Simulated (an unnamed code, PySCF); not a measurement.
Species: NO2 (charge 0, doublet). It need not be the lowest isomer of its formula. SMILES: [O][N][O]
Geometry: optimised at B3LYP-D3(BJ)/def2-TZVP (unnamed code).

Quantity: atomisation energy (electronic, to ground-state atoms), in kcal/mol. Correlated levels leave the core frozen unless marked. Open shells are spin-unrestricted. No spin-orbit coupling. Non-relativistic. The coupled-cluster limit lacks core correlation, which all-electron functionals hold. CBS marks a two-point X^-3 extrapolation of the correlation energy; Hartree-Fock from the larger set.

```
level                                program  atomisation energy (kcal/mol)
----------------------------  --------------  -----------------------------
BLYP-D4/def2-TZVPD           unnamed + dftd4                          255.4
BP86/def2-TZVPD                        PySCF                     (withheld)
PBE0-D3(BJ)/def2-TZVP        unnamed + dftd3                          234.1
PBE0-D4/def2-TZVPD           unnamed + dftd4                          234.1
BHLYP/def2-TZVPD                     unnamed                     (withheld)
r2SCANh/def2-TZVPD                   unnamed                     (withheld)
M06-2X/def2-TZVPD                      PySCF                     (withheld)
wB97X/def2-TZVPD                     unnamed                          230.5
B2GP-PLYP-D4/def2-TZVPD      unnamed + dftd4                          224.8
CCSD/6-31G                           unnamed                          115.1
CCSD(T)/CBS(cc-pVTZ,cc-pVQZ)         unnamed                          225.2
```

Problem. What belongs in the gaps?

Solution. 
- BP86/def2-TZVPD, atomisation energy (kcal/mol): 266.9
- BHLYP/def2-TZVPD, atomisation energy (kcal/mol): 189.2
- r2SCANh/def2-TZVPD, atomisation energy (kcal/mol): 226.9
- M06-2X/def2-TZVPD, atomisation energy (kcal/mol): 224.6
